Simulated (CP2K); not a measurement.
# r2SCAN/TZV2P-MOLOPT-SCAN-GTH (core potential) run of MgCl2 (SMILES [Cl][Mg][Cl])

What is the energy change on altering one bond length of MgCl2 at r2SCAN/TZV2P-MOLOPT-SCAN-GTH (core potential)? 

The results are computed with CP2K 2026.2.

**1. The structure to begin with**

The species is MgCl2 (3 atoms), meant as a singlet with charge 0. SMILES: `[Cl][Mg][Cl]`. The coordinates come from a PBE0-D4/def2-TZVP relaxation.

Bond lengths: Cl1–Mg2 2.169 Å, Mg2–Cl3 2.169 Å. Angles: Cl1–Mg2–Cl3 179.9°.

**2. A single-point energy at r2SCAN/TZV2P-MOLOPT-SCAN-GTH (core potential)**

job.inp

```
&FORCE_EVAL
  METHOD Quickstep
  &DFT
    BASIS_SET_FILE_NAME BASIS_MOLOPT_UZH
    POTENTIAL_FILE_NAME POTENTIAL_UZH
    CHARGE 0
    MULTIPLICITY 1
    ! Quickstep
    &QS
      METHOD GPW
      EPS_DEFAULT 1.0E-10
    &END
    &MGRID
      CUTOFF 550
      REL_CUTOFF 50
      NGRIDS 4
    &END
    &POISSON
      PERIODIC NONE
      POISSON_SOLVER MULTIPOLE
    &END
    &SCF
      SCF_GUESS ATOMIC
      EPS_SCF 1.0E-06
      MAX_SCF 40
      &OT ON
        MINIMIZER DIIS
        PRECONDITIONER FULL_SINGLE_INVERSE
      &END
      &OUTER_SCF
        EPS_SCF 1.0E-06
        MAX_SCF 5
      &END
    &END
    &XC
      &XC_FUNCTIONAL
        &MGGA_X_R2SCAN
        &END
        &MGGA_C_R2SCAN
        &END
      &END
    &END
    ! extra output
    &PRINT
      &MOMENTS
        PERIODIC F
        REFERENCE COM
        MAX_MOMENT 1
      &END
      &MO_CUBES
        NLUMO 1
        NHOMO -1
        WRITE_CUBE F
      &END
      &HIRSHFELD OFF
      &END
    &END
  &END
  ! structure
  &SUBSYS
    &CELL
      ABC [angstrom] 10.3 13.5 10.3
      PERIODIC NONE
    &END
    &COORD
      UNIT bohr
      Cl     0.8772109     3.8603325     0.8866595
      Mg    -0.0096376    -0.0400622    -0.0088817
      Cl    -0.8883603    -3.9427246    -0.9025332
    &END
    &TOPOLOGY
      &CENTER_COORDINATES
      &END
    &END
    &KIND Cl
      BASIS_SET TZV2P-MOLOPT-SCAN-GTH-q7
      POTENTIAL GTH-SCAN-q7
    &END
    &KIND Mg
      BASIS_SET TZV2P-MOLOPT-SCAN-GTH-q10
      POTENTIAL GTH-SCAN-q10
    &END
  &END
&END

&GLOBAL
  PROJECT_NAME job
  RUN_TYPE ENERGY
  PRINT_LEVEL MEDIUM
&END
```

Run with:

```bash
OMP_NUM_THREADS=1 cp2k.psmp -i job.inp > job.out 2>&1
```

Standard output:

```text
CP2K| version string:                                       CP2K version 2026.2
[...]
 GLOBAL| Method name                                                        CP2K
[...]
 GLOBAL| Run type                                                         ENERGY
[...]
 DFT| Spin restricted Kohn-Sham (RKS) calculation                            RKS
 DFT| Multiplicity                                                             1
[...]
 DFT| Charge                                                                   0
[...]
 FUNCTIONAL| MGGA_X_R2SCAN:
[...]
 FUNCTIONAL| MGGA_C_R2SCAN:
[...]
 QS| Method:                                                                 GPW
[...]
 QS| Density cutoff [a.u.]:                                                275.0
[...]
 QS| Relative density cutoff [a.u.]:                                        25.0
[...]
                             - Atoms:                                          3
[...]
                             - Spherical basis functions:                     76
[...]
 Number of electrons:                                                         24
[...]
     1 OT DIIS     0.80E-01    4.0     0.22664215       -91.9037812040 -9.19E+01
[...]
     5 OT DIIS     0.80E-01    4.3     0.00000073       -93.4529615918 -2.03E-08
  *** SCF run converged in     5 steps ***
[...]
  Overlap energy of the core charge distribution:               0.00000000000000
  Self energy of the core charge distribution:               -213.97430869855179
  Core Hamiltonian energy:                                     58.88305464888726
  Hartree energy:                                              76.19920956491934
  Exchange-correlation energy:                                -14.56091710707887
  Total energy:                                               -93.45296159182406
[...]
                     Mulliken Population Analysis
 #  Atom  Element  Kind  Atomic population                           Net charge
       1     Cl       1          7.568510                             -0.568510
       2     Mg       2          8.863142                              1.136858
       3     Cl       1          7.568348                             -0.568348
 # Total charge                             24.000000                  0.000000
[...]
  Dipole moment [Debye]
    X= -0.1116102E-01 Y=  0.2638732E-02 Z= -0.2625276E-02  Total=      0.0117653
[...]
 HOMO - LUMO gap [eV] :    6.410283
 ENERGY| Total FORCE_EVAL ( QS ) energy [hartree]            -93.452961591824064
[...]
```

It took 3.5 min on 1 thread of Arm Neoverse V1, shared host; peak memory 1.7 GiB.

**3. The distorted shape**

molecule.xyz

```xyz
3

Cl     0.533941     2.352539     0.540126
Mg     0.064641     0.288539     0.066226
Cl    -0.470100    -2.086400    -0.477600
```

run.inp

```
&GLOBAL
  PROJECT_NAME run
  RUN_TYPE ENERGY
  PRINT_LEVEL MEDIUM
&END

&FORCE_EVAL
  METHOD QUICKSTEP
  &DFT
    BASIS_SET_FILE_NAME BASIS_MOLOPT_UZH
    POTENTIAL_FILE_NAME POTENTIAL_UZH
    CHARGE 0
    MULTIPLICITY 1
    &QS
      METHOD GPW
      EPS_DEFAULT 1.0E-10
    &END
    # real-space grids
    &MGRID
      CUTOFF 550
      REL_CUTOFF 50
      NGRIDS 4
    &END
    &POISSON
      PERIODIC NONE
      POISSON_SOLVER MULTIPOLE
    &END
    &SCF
      SCF_GUESS ATOMIC
      EPS_SCF 1.0E-06
      MAX_SCF 80
      ADDED_MOS 3
      &DIAGONALIZATION
        ALGORITHM STANDARD
      &END
      &MIXING
        METHOD PULAY_MIXING
        ALPHA 0.3
        NBUFFER 8
      &END
    &END
    &XC
      &XC_FUNCTIONAL
        &MGGA_X_R2SCAN
        &END
        &MGGA_C_R2SCAN
        &END
      &END
    &END
    # extra output
    &PRINT
      &MOMENTS
        PERIODIC F
        REFERENCE COM
        MAX_MOMENT 1
      &END
      &MO ON
        ENERGIES T
        OCCUPATION_NUMBERS T
        NDIGITS 6
        &EACH
          QS_SCF 0
        &END
        ADD_LAST NUMERIC
      &END
      &HIRSHFELD OFF
      &END
    &END
  &END
  # atoms, cell and kinds
  &SUBSYS
    &CELL
      ABC [angstrom] 10.4 13.8 10.4
      PERIODIC NONE
    &END
    &TOPOLOGY
      COORD_FILE_NAME molecule.xyz
      COORD_FILE_FORMAT XYZ
      &CENTER_COORDINATES
      &END
    &END
    &KIND Cl
      BASIS_SET TZV2P-MOLOPT-SCAN-GTH-q7
      POTENTIAL GTH-SCAN-q7
    &END
    &KIND Mg
      BASIS_SET TZV2P-MOLOPT-SCAN-GTH-q10
      POTENTIAL GTH-SCAN-q10
    &END
  &END
&END
```

Run with:

```bash
OMP_NUM_THREADS=1 cp2k.psmp run.inp > run.out
```

Standard output:

```text
CP2K| version string:                                       CP2K version 2026.2
[...]
 GLOBAL| Method name                                                        CP2K
[...]
 GLOBAL| Run type                                                         ENERGY
[...]
 DFT| Spin restricted Kohn-Sham (RKS) calculation                            RKS
 DFT| Multiplicity                                                             1
[...]
 DFT| Charge                                                                   0
[...]
 FUNCTIONAL| MGGA_X_R2SCAN:
[...]
 FUNCTIONAL| MGGA_C_R2SCAN:
[...]
 QS| Method:                                                                 GPW
[...]
 QS| Density cutoff [a.u.]:                                                275.0
[...]
 QS| Relative density cutoff [a.u.]:                                        25.0
[...]
                             - Atoms:                                          3
[...]
                             - Spherical basis functions:                     76
[...]
 Number of electrons:                                                         24
[...]
     1 NoMix/Diag. 0.30E+00    3.7     1.34550379       -93.3217965103 -9.33E+01
[...]
    19 Pulay/Diag. 0.30E+00    4.7     0.00000053       -93.4387736140  1.89E-06
  *** SCF run converged in    19 steps ***
[...]
  Overlap energy of the core charge distribution:               0.00000000000000
  Self energy of the core charge distribution:               -213.97430869855179
  Core Hamiltonian energy:                                     58.61923618834654
  Hartree energy:                                              76.40854323942351
  Exchange-correlation energy:                                -14.49224434319252
  Total energy:                                               -93.43877361397426
[...]
                     Mulliken Population Analysis
 #  Atom  Element  Kind  Atomic population                           Net charge
       1     Cl       1          7.524973                             -0.524973
       2     Mg       2          8.904634                              1.095366
       3     Cl       1          7.570394                             -0.570394
 # Total charge                             24.000000                 -0.000000
[...]
  Dipole moment [Debye]
    X=  0.2662540E+00 Y=  0.1360602E+01 Z=  0.3225675E+00  Total=      1.4234389
 ENERGY| Total FORCE_EVAL ( QS ) energy [hartree]            -93.438773613974263
[...]
```

Wall time 86 s (1 thread of Arm Neoverse V1, shared host); peak memory 3 GiB.

**4. Results**

Level: r2SCAN/TZV2P-MOLOPT-SCAN-GTH (core potential).

```
                                                           quantity         value
                                          first shape: total energy  -93.45296 Eh
                                         first shape: dipole moment        0.01 D
                                           first shape: HOMO energy      -7.80 eV
                                           first shape: LUMO energy      -1.39 eV
                                         first shape: HOMO–LUMO gap       6.41 eV
                                      distorted shape: total energy  -93.43877 Eh
                                     distorted shape: dipole moment        1.42 D
                                       distorted shape: HOMO energy      -7.22 eV
                                       distorted shape: LUMO energy      -2.47 eV
                                     distorted shape: HOMO–LUMO gap       4.75 eV
energy change with the Mg2–Cl3 bond stretched from 2.169 to 2.494 Å      0.386 eV
```

With the Mg2–Cl3 bond stretched from 2.169 to 2.494 Å the energy rises by 0.39 eV (37.3 kJ/mol). The first shape isn't relaxed at this level, so the change isn't measured from a minimum.
